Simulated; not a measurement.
The same path of C₄H₇FS (13 atoms, charge 0, multiplicity 1) was run twice with different band settings. Lost on the way: C4–H12. Made: S6–H12.

Theory: RKS PBE-D4/def2-SVP.

Relaxed end points:

```xyz
13
Properties=species:S:1:pos:R:3
C -1.033 -1.284 0.915
C 0.231 -0.896 0.663
C 0.692 -0.309 -0.651
C 0.158 1.100 -0.936
F -1.210 1.023 -1.174
S 0.531 2.332 0.360
H -1.822 -1.198 0.150
H -1.321 -1.696 1.894
H 0.988 -0.985 1.463
H 1.798 -0.267 -0.694
H 0.357 -0.946 -1.498
H 0.641 1.511 -1.850
H 0.011 1.579 1.372
```

```xyz
13
Properties=species:S:1:pos:R:3
C -1.017 -1.743 0.882
C -0.021 -0.876 0.629
C 0.375 -0.398 -0.745
C -0.154 0.981 -1.098
F -1.522 0.999 -1.022
S 0.510 2.400 -0.253
H -1.581 -2.222 0.065
H -1.307 -2.005 1.912
H 0.513 -0.407 1.476
H 1.480 -0.391 -0.865
H -0.030 -1.088 -1.518
H 1.802 2.173 -0.618
H 0.972 2.542 1.170
```

Common settings: movable images 5; climbing image yes; optimiser quadratic models (default); start path through a guess of the saddle point; force threshold 0.05 eV/Å; iteration limit 60; end points relaxed.

| run | spring |
| --- | --- |
| 1 | 5.0 eV/Å² |
| 2 | 0.5 eV/Å² |

Question: What does each run give, and how far can it be trusted?

Answer: Run 1: converged after 16 iterations, highest image 3.783 eV above the first end. Neighbouring images differ by up to 1.9 eV, so the band resolves the path poorly. A vibrational analysis at the climbing image gives one clearly imaginary mode, 1216i cm⁻¹, and a faint second one (15i cm⁻¹) that may be numerical noise or a soft torsion: probably a first-order saddle point.
Run 2: converged after 17 iterations, highest image 3.782 eV above the first end. Neighbouring images differ by up to 1.8 eV, so the band resolves the path poorly. Another band between the same ends (5 images) ends at a top of the same energy, where a vibrational analysis finds 1 clearly imaginary mode.
The orbitals stay closed-shell, which can raise the energy where a bond breaks towards radicals; this wasn't checked here.

Wall-clock times: PBE-D4/def2-SVP relaxation (2 runs, 13 atoms), 40 to 57 s each; PBE-D4/def2-SVP vibrational analysis, 98 s; PBE-D4/def2-SVP path search (2 runs, 13 atoms), 3 to 3.2 min each. They ran on 2 threads of Arm Neoverse V2. Launch command: `dft run input.yaml --threads 2 --pin off --max-ram 3072MiB --backend cpu --events-out ev --progress --plain --runs-dir out`. Each time covers all that its run computed. The hosts were shared with other jobs. The program was a development build.
